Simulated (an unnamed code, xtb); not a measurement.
Pulling on the C1–H2 bond in CH3 (SMILES [CH3]) (multiplicity 2 held, fragments rigid). Energies count from the point at 1.079 Å.
Geometry at that point (charge 0, multiplicity 2):
```xyz
4

C      0.0000     0.0000     0.0000
H      1.0691    -0.1456    -0.0023
H     -0.6606    -0.8531     0.0045
H     -0.4085     0.9987    -0.0022
```

| level | energy at R = 3.453 Å (kJ/mol) | cost |
|---|---|---|
| GFN2-xTB | 537.1 | - |
| U-HF/cc-pVTZ | 373.0 | - |
| RO-PBE/cc-pVTZ | 639.5 | - |
| U-PBE/cc-pVTZ | 489.4 | ×1 |
| RO-r2SCAN/cc-pVTZ | 679.4 | - |
| U-r2SCAN/cc-pVTZ | 483.9 | ×2 |
| RO-B3LYP/cc-pVTZ | 684.4 | - |
| U-B3LYP/cc-pVTZ | 498.2 | ×1 |
| RO-wB97X-V/cc-pVTZ | 777.0 | - |
| U-wB97X-V/cc-pVTZ | 501.6 | ×4 |
| RO-MP2/cc-pVTZ | 678.7 | - |
| U-MP2/cc-pVTZ | 479.3 | - |
| RO-SCS-MP2/cc-pVTZ | 644.7 | - |
| U-SCS-MP2/cc-pVTZ | 492.9 | - |
| U-CCSD/cc-pVTZ | 483.8 | - |
| U-CCSD(T)/cc-pVTZ | 487.3 | ×2 |
| CASSCF(3,3)/cc-pVTZ | 416.0 | - |
| SC-NEVPT2 on CASSCF(3,3)/cc-pVTZ | 479.0 | - |
| FIC-MRCISD on CASSCF(3,3)/cc-pVTZ | 479.9 | - |
| FIC-MRCISD+Q on CASSCF(3,3)/cc-pVTZ | 484.9 | - |

The rows run from 373.0 (U-HF/cc-pVTZ) to 777.0 kJ/mol (RO-wB97X-V/cc-pVTZ). In cc-pVTZ the value moves U-HF 373.0, U-MP2 479.3, U-CCSD 483.8, U-CCSD(T) 487.3, a shift of 114.3 from U-HF to U-CCSD(T). The 4 U-functionals in cc-pVTZ without D3 or D4 span 17.7, from U-r2SCAN to U-wB97X-V.

R- and RO- levels are restricted; in cc, def2 and unpolarised 6-31G sets they are followed outwards from rest. U- levels take the lowest unrestricted solution at each point, which mixes spins at long bonds. Active spaces are followed from a long bond inwards. Levels need not reach the same state.

Correlated levels freeze the cores.

Doubts at one or more of the structures used: a spin-contaminated determinant (U-HF/cc-pVTZ, U-PBE/cc-pVTZ, U-r2SCAN/cc-pVTZ, U-B3LYP/cc-pVTZ, U-wB97X-V/cc-pVTZ, U-MP2/cc-pVTZ, U-SCS-MP2/cc-pVTZ, U-CCSD/cc-pVTZ, U-CCSD(T)/cc-pVTZ); a restricted determinant that unrestricted orbitals would lower (RO-PBE/cc-pVTZ, RO-r2SCAN/cc-pVTZ, RO-B3LYP/cc-pVTZ, RO-wB97X-V/cc-pVTZ, RO-MP2/cc-pVTZ, RO-SCS-MP2/cc-pVTZ).

Programs: unnamed code (Gaussian orbitals); xtb for the GFN methods. Each number belongs to the level named beside it. The GFN methods have no spin term and hold the electronic entropy of 300 K.

Costs are rough ratios of core time to U-PBE/cc-pVTZ (about 1.4 s over the structures, on one shared machine); a dash marks a level with no comparable run of its own.

The unnamed code is a first-principles code.
